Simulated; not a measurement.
System: ZnGeN2 (Pna2₁, No. 33). Method: PBE (PAW).

Numerical settings: plane-wave cutoff 500 eV, 8×6×8 k mesh (along the axes of the cell as run), Fermi–Dirac smearing 0.05 eV, scalar-relativistic PAW data made under PBE.

Cell (relaxed at this level):

ZnGeN2 is modelled in the orthorhombic space group Pna2₁ (No. 33), Pearson symbol oP16. Lattice parameters: a = 5.5095 Å, b = 6.4916 Å, c = 5.2475 Å, α = β = γ = 90.00°. Zn on 4a is surrounded by 4 N at 2.045–2.067 Å (tetrahedral). Ge on 4a is surrounded by 4 N at 1.874–1.889 Å (tetrahedral). N1 on 4a is coordinated by 2 Ge at 1.885–1.889 Å and 2 Zn at 2.062–2.067 Å (tetrahedral). N2 on 4a is surrounded by 2 Ge at 1.874–1.888 Å and 2 Zn at 2.045–2.064 Å (tetrahedral). (Neighbours: up to the widest gap in distance over summed covalent radii, below 1.35, at either atom; cation-cation and far metal-metal contacts left out.)

Task: Give the computed band gap.

Result: 
- band gap: 1.66 eV (on the SCF k mesh)

Spin–orbit coupling is not included.

Static lattice: no zero-point or thermal effects.

It cost roughly 23 core-minutes of CPU time.
